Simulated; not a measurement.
# AlO (SMILES [O]=[Al]): levels of theory compared

We compute a comparison of 6 runs (UHF/3-21G, UHF/6-31G, UBHLYP/3-21G, UCAM-B3LYP/3-21G, UPBE/6-31G, USVWN5/6-31G) of AlO. 

The calculation is run with an electronic-structure code.

74 further runs of the same task are left out: 3 that didn't finish, 71 set aside as unsound or not needed.

## Step 1: The system as given

AlO: 2 atoms, total charge 0, spin state doublet. SMILES: `[O]=[Al]`. The Al2–O1 distance was set to 3.140 Å, away from the relaxed value.

## Step 2: A single-point energy at UHF/3-21G (run 1)

File in.yaml:

```yaml
crystal:
  periodic: [false, false, false]
  atoms:
    - symbol: O
      position_ang: [0.000000, 0.000000, -1.570050]
    - symbol: Al
      position_ang: [0.000000, 0.000000, 1.570050]
basis:
  gaussian:
    orbitals: 3-21G.json
magnetization:
  spin_polarized: true
  initial_magnetization: 1
hamiltonian:
  xc: hf
accuracy: high
```

The basis set 3-21G is read from a file made from the Basis Set Exchange's data (not shown).

On the command line:

```bash
dft run in.yaml --threads 1 --pin off --max-ram 2610MiB --events-out events.jsonl --progress --plain --runs-dir runs
```

Log:

```text
Warning: RAYON_NUM_THREADS=1 ignored (pool sized by the plan → 1); use --threads N
Functional definition: HF
  name "HF"
  exchange = exact_x
  correlation = 0
384 factors; integrals over basis functions are off by at most 4.8e-9 eV
mean field evaluation 1: about -8561.8063 eV, gradient 2.9e1 eV
mean field evaluation 2: about -8561.8073 eV, gradient 2.9e1 eV
mean field evaluation 4: about -8566.2656 eV, gradient 1.1e1 eV
mean field evaluation 8: about -8567.2773 eV, gradient 8.5e-1 eV
mean field evaluation 16: about -8570.1044 eV, gradient 2.2e-1 eV
mean field evaluation 32: about -8570.1049 eV, gradient 1.4e-1 eV
mean field evaluation 64: about -8569.7059 eV, gradient 4.5e0 eV
mean field evaluation 96: about -8570.1591 eV, gradient 1.3e-1 eV
mean field evaluation 128: about -8569.8382 eV, gradient 4.4e-1 eV
mean field evaluation 160: about -8570.0391 eV, gradient 2.5e-1 eV
mean field evaluation 192: about -8568.8217 eV, gradient 2.3e0 eV
mean field evaluation 224: about -8570.1040 eV, gradient 8.9e-2 eV
mean field evaluation 256: about -8568.5761 eV, gradient 2.3e-1 eV
mean field evaluation 288: about -8567.2375 eV, gradient 1.3e0 eV
mean field evaluation 320: about -8569.0670 eV, gradient 2.8e-3 eV
mean field -8570.21526869 eV, -314.9496020239 hartree, gradient 8.6e-9 eV, S^2 1.743562; 8 other end points of the search recorded, 0 dependent functions left out
reference -8570.21526869 eV, -314.9496020239 hartree; 11, 10 occupied and 11, 12 virtual orbitals, 384 factors
Total energy: -8570.21526869 eV, -314.9496020239 hartree
```

Wall time 0.26 s (1 thread of AMD EPYC 9R45 (Zen 5), shared host).

## Step 3: A single-point energy at UHF/6-31G (run 2)

File in.yaml:

```yaml
crystal:
  periodic: [false, false, false]
  atoms:
    - {symbol: O, position_ang: [0.000000, 0.000000, -1.570050]}
    - {symbol: Al, position_ang: [0.000000, 0.000000, 1.570050]}
basis:
  gaussian: {orbitals: 6-31G}
magnetization: {spin_polarized: true, initial_magnetization: 1}
hamiltonian: {xc: hf}
accuracy: high
```

On the command line:

```bash
dft run in.yaml --threads 1 --pin off --max-ram 2610MiB --events-out events.jsonl --progress --plain --runs-dir runs
```

Log, cut to the lines that bear on the results:

```text
Warning: RAYON_NUM_THREADS=1 ignored (pool sized by the plan → 1); use --threads N
Functional definition: HF
  name "HF"
[...]
387 factors; integrals over basis functions are off by at most 3.1e-9 eV
[...]
mean field -8616.12637350 eV, -316.6368040060 hartree, gradient 2.4e-8 eV, S^2 1.632423; 12 other end points of the search recorded, 0 dependent functions left out
reference -8616.12637350 eV, -316.6368040060 hartree; 11, 10 occupied and 11, 12 virtual orbitals, 387 factors
Total energy: -8616.12637350 eV, -316.6368040060 hartree
```

Run time: 0.38 s. Hardware: 1 thread of AMD EPYC 9R45 (Zen 5), shared host.

Runs 3 to 5 aren't shown in full; the table further down has their settings and results.

## Step 4: A single-point energy at USVWN5/6-31G (run 6)

File molecule.yaml:

```yaml
crystal:
  periodic: [false, false, false]
  atoms:
    - {symbol: O, position_ang: [0.000000, 0.000000, -1.570050]}
    - {symbol: Al, position_ang: [0.000000, 0.000000, 1.570050]}
basis:
  gaussian: {orbitals: 6-31G}
hamiltonian: {xc: {name: SVWN5}}
magnetization: {spin_polarized: true, initial_magnetization: 1}
accuracy: high
```

On the command line:

```bash
dft run molecule.yaml --threads 1 --pin off --max-ram 2610MiB --events-out events.jsonl --progress --plain --runs-dir runs
```

Log, cut to the lines that bear on the results:

```text
Warning: RAYON_NUM_THREADS=1 ignored (pool sized by the plan → 1); use --threads N
Functional definition: SVWN5
  name "SVWN5"
[...]
387 factors; integrals over basis functions are off by at most 3.1e-9 eV
[...]
mean field -8594.60233415 eV, -315.8458101493 hartree, gradient 2.0e-8 eV, S^2 0.998682; 9 other end points of the search recorded, 0 dependent functions left out
reference -8594.60233658 eV, -315.8458102385 hartree; 11, 10 occupied and 11, 12 virtual orbitals, 387 factors
Total energy: -8594.60233658 eV, -315.8458102385 hartree
```

Run time: 1.4 s. Hardware: 1 thread of AMD EPYC 9R45 (Zen 5), shared host.

## Step 5: All runs side by side

```
run             level  energy (Eh)   ⟨S²⟩  wall time
  1         UHF/3-21G  -314.949602  1.744     0.26 s
  2         UHF/6-31G  -316.636804  1.632     0.38 s
  3      UBHLYP/3-21G  -315.701873  1.410      1.8 s
  4  UCAM-B3LYP/3-21G  -315.688106  1.295      2.8 s
  5        UPBE/6-31G  -317.238226  0.997      2.7 s
  6      USVWN5/6-31G  -315.845810  0.999      1.4 s
```

## Step 6: Results

| quantity | value |
| --- | --- |
| run 6: total energy | -315.84581 Eh |
| run 6: ⟨S²⟩ | 0.999 |

**Reading.** Totals of different functionals can't be ranked against each other. Spin contamination of the reference: run 1 ⟨S²⟩ = 1.74, run 2 ⟨S²⟩ = 1.63, run 3 ⟨S²⟩ = 1.41, run 4 ⟨S²⟩ = 1.30, run 6 ⟨S²⟩ = 1.00, run 5 ⟨S²⟩ = 1.00. Where it is this large, the reference is a mixture of spin states, and values that rest on it are in doubt. All runs together took 9.4 s, the longest 2.8 s.
